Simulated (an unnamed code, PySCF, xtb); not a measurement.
Potential energy surface of CH2, singlet (an excited state: the ground state is a triplet): symmetric bend, bond length relaxed. Scanned: H-C-H angle. Other coordinates (C-H bond length) were minimised at PBE0/def2-TZVP.

Cartesian coordinates as functions of the variables (Å; names that start with a are angles):
```
C  0  0  0
H  r*sin(a/2)  0  r*cos(a/2)
H  -r*sin(a/2)  0  r*cos(a/2)
```

Methods: MP2/def2-SVP = MP2 on RHF/def2-SVP, frozen core (unnamed code); GFN1-xTB (xtb); CCSDT/def2-SVP = CCSDT on RHF/def2-SVP, frozen core run with the unnamed code; RKS-B3LYP/6-31G* = restricted B3LYP/6-31G*, spherical d (PySCF); RKS-M06-2X/6-31G* = PySCF with restricted M06-2X/6-31G*, spherical d; FCI/def2-SVP = full CI/def2-SVP, frozen core (unnamed code).

Energies in kcal/mol, each method relative to its own lowest point.

```
a / °   MP2/def2-SVP  GFN1-xTB  CCSDT/def2-SVP  RKS-B3LYP/6-31G*  RKS-M06-2X/6-31G*  FCI/def2-SVP
------  ------------  --------  --------------  ----------------  -----------------  ------------
172.25          35.1      24.7               —                 —               35.1          28.7
162.76          31.7      22.7               —                 —               32.0          27.1
157.17          28.8      20.5               —                 —               29.3          25.3
148.27          23.1      15.9            21.3                 —               23.8          21.2
140.53          17.6      11.6            16.7                 —               18.4          16.6
132.68          12.1       7.4            11.7                 —               12.9          11.6
122.72           6.1       3.1             6.0               6.8                6.6           5.9
116.07           3.0       1.1             3.0               3.5                3.4           3.0
108.95           0.8       0.0             0.9               1.1                1.0           0.8
100.83           0.0       0.3             0.0               0.0                0.0           0.0
91.71            1.4       3.0             1.3               1.3                1.4           1.3
84.07            4.6       7.5             4.4               4.6                4.8           4.4
75.40           10.8      15.5            10.4              11.0               11.5          10.4
68.73           17.5      23.8            17.0              18.1               18.7          16.9
60              28.8      38.0            28.1              29.9               30.8          28.1
```

A dash means that the run gave no value there, or that the column was ended at a point which the program doubted or which failed a test of continuity chosen for this set; such a test can also cut sound points.

The scan ran from 180.0 to 60.0; beyond the range shown the relaxed coordinates jump or full CI changes its symmetry label.
